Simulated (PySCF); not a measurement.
Caution: the restricted solution is unstable towards spin-unrestricted or complex orbitals, so a lower solution exists.

Z-matrix (Å, degrees):
```
C
H 1 1.1377
```
Charge +1, spin multiplicity 1.

Task: Estimate the total energy, HOMO, HOMO–LUMO gap and LUMO that PySCF 2.14.0 with B3LYP-D3(BJ)/def2-TZVP returns for this input.

Result: 
```json
{
 "total_energy": "-38.0930 Ha",
 "HOMO": "-19.65 eV",
 "HOMO–LUMO gap": "4.80 eV",
 "LUMO": "-14.85 eV"
}
```
